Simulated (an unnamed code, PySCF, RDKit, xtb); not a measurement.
# CHFS+: a search for the lowest isomer, part 2 of 2

Task: start from the formula CHFS+ (charge +1, odd number of electrons), draw up candidate structures, narrow them down in stages, and characterise the one that lies lowest at 298.15 K.

xtb, the unnamed code and PySCF; isolated molecules. Earlier steps stand in the parts before.

## Step 13: Frequencies after a tight-binding relaxation (GFN2-xTB)

start.xyz reads:

```xyz
4
c405
C      0.262843     0.197426    -0.927703
F      0.133231     0.500301    -2.153605
S      0.370533    -1.355310    -0.412624
H      0.299852     1.039922    -0.218198
```

On the command line:

```sh
$ xtb start.xyz --gfn 2 --ohess tight --chrg 1 --uhf 1
```

Standard output (excerpt; [...] marks lines left out):

```text
* xtb version 6.7.1
[...]
          :  # basis functions                  19          :
[...]
          :  # electrons                        17          :
[...]
          :  Hamiltonian                  GFN2-xTB          :
[...]
          :  net charge                          1          :
          :  unpaired electrons                  1          :
[...]
   *** convergence criteria satisfied after 11 iterations ***
[...]
   *** GEOMETRY OPTIMIZATION CONVERGED AFTER 7 ITERATIONS ***
[...]
   *** convergence criteria satisfied after 3 iterations ***
[...]
         ::                     SUMMARY                     ::
         :::::::::::::::::::::::::::::::::::::::::::::::::::::
         :: total energy             -10.041308583488 Eh    ::
         :: gradient norm              0.000289252536 Eh/a0 ::
         :: HOMO-LUMO gap              2.526570544989 eV    ::
         ::.................................................::
         :: SCC energy               -10.101994936822 Eh    ::
         :: -> isotropic ES            0.138524096407 Eh    ::
         :: -> anisotropic ES         -0.002301019928 Eh    ::
         :: -> anisotropic XC         -0.000921626370 Eh    ::
         :: -> dispersion             -0.001163926639 Eh    ::
         :: repulsion energy           0.060686353334 Eh    ::
         :: add. restraining           0.000000000000 Eh    ::
         :: total charge               1.000000000000 e     ::
         :::::::::::::::::::::::::::::::::::::::::::::::::::::
[...]
         9        1.0000           -0.6767693             -18.4158 (HOMO)
        10                         -0.5839195             -15.8893 (LUMO)
[...]
     #   Z          covCN         q      C6AA      α(0)
     1   6          2.684     0.129    25.159     8.208
     2   9          0.815    -0.010     9.442     3.630
     3  16          1.006     0.662   115.333    18.164
     4   1          0.923     0.219     1.008     1.570
Molecule has the following symmetry elements: (sigma)
It seems to be the Cs point group
[...]
          | TOTAL ENERGY              -10.041308583489 Eh   |
          | TOTAL ENTHALPY            -10.020362011915 Eh   |
          | TOTAL FREE ENERGY         -10.049971023084 Eh   |
          | GRADIENT NORM               0.000289322942 Eh/α |
[...]
```

## Step 14: Electronic excitations (TD-PBE0/def2-SVPD)

input.xyz reads:

```xyz
4
CHFS
C      0.262843     0.197426    -0.927703
F      0.133231     0.500301    -2.153605
S      0.370533    -1.355310    -0.412624
H      0.299852     1.039922    -0.218198
```

run.py reads:

```python
# F[CH+][S]
from pyscf import gto, dft, tdscf

mol = gto.M(
    atom='input.xyz',
    charge=1,
    verbose=3,
    spin=1,
    basis='def2-svpd',
    max_memory=1860,
)

mf = dft.UKS(mol)
mf.xc = 'pbe0'
mf = mf.density_fit(auxbasis='def2-universal-jkfit')
mf.grids.level = 2
mf.max_cycle = 100
mf.kernel()
if not mf.converged:
    mf = mf.newton().run(mf.mo_coeff, mf.mo_occ)

e_final = mf.e_tot
print('E(%s) = %.9f' % ('PBE0', e_final))

td = tdscf.TDA(mf)
td.nstates = 5
td.kernel()
td.analyze()
roots = td.e * 27.211386
osc = td.oscillator_strength()
print('state   eV      nm      f')
for i, (w, f) in enumerate(zip(roots, osc), 1):
    print('%3d %9.4f %8.1f %9.5f' % (i, w, 1239.842 / w, f))
```

On the command line:

```sh
$ OMP_NUM_THREADS=1 python run.py
```

Standard output:

```text
WARN: HOMO -0.28876597161445 >= LUMO -0.288765971614449

converged SCF energy = -535.843233001031  <S^2> = 0.76110375  2S+1 = 2.0110731
E(PBE0) = -535.843233001
Excitation energies (eV)
[1.58592355 3.73655319 3.85260183 5.103791   5.78511483]

** Excitation energies and oscillator strengths **
state   eV      nm      f
  1    1.5859    781.8   0.00001
  2    3.7366    331.8   0.00112
  3    3.8526    321.8   0.00207
  4    5.1038    242.9   0.00008
  5    5.7851    214.3   0.00009
```

The roots found:

```csv
excited state,energy (eV),strength
1,1.586,0.0000
2,3.737,0.0011
3,3.853,0.0021
4,5.104,0.0001
5,5.785,0.0001
```

## Step 15: One electron fewer at the same geometry (PBE0/def2-TZVPD)

input.yaml reads:

```yaml
crystal:
  periodic: [false, false, false]
  atoms:
    - {symbol: C, position_ang: [0.262843, 0.197426, -0.927703]}
    - {symbol: F, position_ang: [0.133231, 0.500301, -2.153605]}
    - {symbol: S, position_ang: [0.370533, -1.355310, -0.412624]}
    - {symbol: H, position_ang: [0.299852, 1.039922, -0.218198]}
basis:
  gaussian:
    orbitals: def2-TZVPD
total_charge: 2
hamiltonian:
  xc: pbe0
```

On the command line:

```sh
$ dft run input.yaml --threads 1 --pin off --max-ram 2610MiB --events-out events.jsonl --progress --plain --runs-dir runs
```

Standard output:

```text
Warning: RAYON_NUM_THREADS=1 ignored (pool sized by the plan → 1); use --threads N
[... 2 set-up lines as earlier in the session ...]
  parameter a = 0.25
  parameter kappa = 0.804
  parameter beta = 0.06672455060314922
  exchange = (1 - a)*pbe_x(kappa = kappa, mu = beta*pi^2/3) + a*exact_x
  correlation = pbe_c(beta = beta)
737 factors; their error is unknown
mean field evaluation 1: about -14535.3820 eV, gradient 1.3e2 eV
mean field evaluation 2: about -14118.8247 eV, gradient 3.4e2 eV
mean field evaluation 4: about -14561.2557 eV, gradient 6.9e1 eV
mean field evaluation 8: about -14569.0948 eV, gradient 1.9e-1 eV
mean field evaluation 16: about -14569.1255 eV, gradient 2.2e-4 eV
mean field -14569.12546105 eV, -535.4054853855 hartree, gradient 1.8e-5 eV, S^2 0.000000; 0 other end points of the search recorded, 0 dependent functions left out
reference -14569.12548244 eV, -535.4054861718 hartree; 15, 15 occupied and 117, 117 virtual orbitals, 737 factors
Total energy: -14569.12548244 eV, -535.4054861718 hartree
```

It took 2.5 s on 1 thread of Arm Neoverse V1, shared host.

Difference from the parent: 19.94 eV. Only this spin of the product was run; a higher spin can lie lower.

## Step 16: One electron more at the same geometry (PBE0/def2-TZVPD)

input.yaml reads:

```yaml
crystal:
  periodic: [false, false, false]
  atoms:
    - symbol: C
      position_ang: [0.262843, 0.197426, -0.927703]
    - symbol: F
      position_ang: [0.133231, 0.500301, -2.153605]
    - symbol: S
      position_ang: [0.370533, -1.355310, -0.412624]
    - symbol: H
      position_ang: [0.299852, 1.039922, -0.218198]
basis:
  gaussian:
    orbitals: def2-TZVPD
hamiltonian:
  xc: pbe0
scf:
  lower_state_search: "off"
```

On the command line:

```sh
$ dft run input.yaml --threads 1 --pin off --max-ram 2610MiB --events-out events.jsonl --progress --plain --runs-dir runs
```

Standard output (excerpt; [...] marks lines left out):

```text
Warning: RAYON_NUM_THREADS=1 ignored (pool sized by the plan → 1); use --threads N
[... 2 set-up lines as earlier in the session ...]
[...]
737 factors; their error is unknown
[...]
mean field -14598.88673627 eV, -536.4991920772 hartree, gradient 1.1e-6 eV, S^2 0.000000; 0 other end points of the search recorded, 0 dependent functions left out
reference -14598.88677739 eV, -536.4991935881 hartree; 16, 16 occupied and 116, 116 virtual orbitals, 737 factors
Total energy: -14598.88677739 eV, -536.4991935881 hartree
Checks for a lower state left out: stability, starts, cluster_reference, orbital_swaps, neighbouring_geometries, increment
```

Wall time 1.6 s (1 thread of Arm Neoverse V1, shared host).

Parent less the species with the added electron: 9.83 eV.

## Step 17: The quartet at the same geometry (PBE0/def2-TZVPD)

input.yaml reads:

```yaml
crystal:
  periodic: [false, false, false]
  atoms:
    - {symbol: C, position_ang: [0.262843, 0.197426, -0.927703]}
    - {symbol: F, position_ang: [0.133231, 0.500301, -2.153605]}
    - {symbol: S, position_ang: [0.370533, -1.355310, -0.412624]}
    - {symbol: H, position_ang: [0.299852, 1.039922, -0.218198]}
basis:
  gaussian:
    orbitals: def2-TZVPD
hamiltonian:
  xc: {name: PBE0}
total_charge: 1
magnetization:
  spin_polarized: true
  initial_magnetization: 3
```

On the command line:

```sh
$ dft run input.yaml --threads 1 --pin off --max-ram 2610MiB --events-out events.jsonl --progress --plain --runs-dir runs
```

Standard output (excerpt; [...] marks lines left out):

```text
Warning: RAYON_NUM_THREADS=1 ignored (pool sized by the plan → 1); use --threads N
[... 7 set-up lines as earlier in the session ...]
737 factors; their error is unknown
mean field evaluation 1: about -14577.1009 eV, gradient 4.8e1 eV
mean field evaluation 2: about -14509.6471 eV, gradient 1.2e2 eV
mean field evaluation 4: about -14585.1048 eV, gradient 8.8e0 eV
mean field evaluation 8: about -14585.4909 eV, gradient 1.1e-1 eV
mean field evaluation 16: about -14585.5279 eV, gradient 1.6e-4 eV
mean field -14585.52785249 eV, -536.0082621530 hartree, gradient 1.9e-5 eV, S^2 3.761655; 0 other end points of the search recorded, 0 dependent functions left out
reference -14585.52788199 eV, -536.0082632371 hartree; 17, 14 occupied and 115, 118 virtual orbitals, 737 factors
Total energy: -14585.52788199 eV, -536.0082632371 hartree
```

It took 4.8 s on 1 thread of Arm Neoverse V1, shared host.

It lies 3.53 eV above the doublet.

## Step 18: Stability of the SCF solution (PBE0/def2-SVP)

run.py reads:

```python
from pyscf import gto, dft

system = gto.M(
    atom=[
    ('C', (0.262843, 0.197426, -0.927703)),
    ('F', (0.133231, 0.500301, -2.153605)),
    ('S', (0.370533, -1.355310, -0.412624)),
    ('H', (0.299852, 1.039922, -0.218198)),
],
    max_memory=1860,
    verbose=3,
    spin=1,
    basis='def2-svp',
    charge=1,
)

mf = dft.UKS(system)
mf.xc = 'pbe0'
mf = mf.density_fit(auxbasis='def2-universal-jkfit')
mf.max_cycle = 100
mf.grids.level = 3
mf.kernel()
if not mf.converged:
    mf = mf.newton().run(mf.mo_coeff, mf.mo_occ)

e_final = mf.e_tot
print('Final energy', e_final)
mo_i, mo_e, stable_i, stable_e = mf.stability(internal=True, external=True, return_status=True)
print('stable: internal', stable_i, 'external', stable_e)
```

On the command line:

```sh
$ OMP_NUM_THREADS=1 python run.py
```

Standard output:

```text
WARN: HOMO -0.288002786401317 >= LUMO -0.288002786401317

converged SCF energy = -535.83157144957  <S^2> = 0.76002486  2S+1 = 2.0099999
Final energy -535.8315714495704
<class 'pyscf.df.df_jk.DFUKS'> wavefunction is stable in the internal stability analysis
<class 'pyscf.df.df_jk.DFUKS'> wavefunction is stable in the real -> complex stability analysis
<class 'pyscf.df.df_jk.DFUKS'> wavefunction has an UHF/UKS -> GHF/GKS instability
stable: internal True external False
```

The stability test raises a flag; for an open shell a flag towards a general spinor solution can be the free rotation of the spin.

## Step 19: Summary of results

What follows sums up all 2 parts.

| quantity | value |
| --- | --- |
| lowest structure found | F[CH+][S], doublet, Cs |
| next finalist | F[C]=[SH+], doublet, 21.1 kcal/mol higher in G |
| share at equilibrium, among the finalists | 100.0 % |
| funnel | 19 starts, 5 minima at GFN2-xTB, 5 screening runs, 3 relaxed, 3 ranked |
| harmonic wavenumbers, lowest and highest (PBE0-D3(BJ)/pcseg-1) | 403 and 3134 cm⁻¹ |
| rotational constants, same geometry | 2.399, 0.2073, 0.1909 cm⁻¹ |
| HOMO energy (highest over α and β) (PBE0/def2-TZVPD) | -16.47 eV |
| LUMO energy (lowest over α and β) (PBE0/def2-TZVPD) | -12.26 eV |
| lowest excitation (TD-PBE0/def2-SVPD) | 1.59 eV (f = 0.000) |
| vertical ionisation energy (to the singlet ion of charge +2) | 19.94 eV |
| vertical recombination energy (electron added) | 9.83 eV |
| vertical quartet less doublet | +3.53 eV |

What this shows: The lowest structure found is `F[CH+][S]`. Among the finalists first place is clear (21.1 kcal/mol); structures outside the list aren't covered. GFN2-xTB, HF/STO-3G, r2SCAN-D4/def2-SVP, PBE0-D3(BJ)/pcseg-1, HF/def2-TZVPP and MP2/def2-TZVPP already put its bonding pattern lowest among the structures in one piece. The stability test raises a flag; for an open shell a flag towards a general spinor solution can be the free rotation of the spin. Lowest found is not proven lowest: the search is finite, and each finalist counts with one conformer.
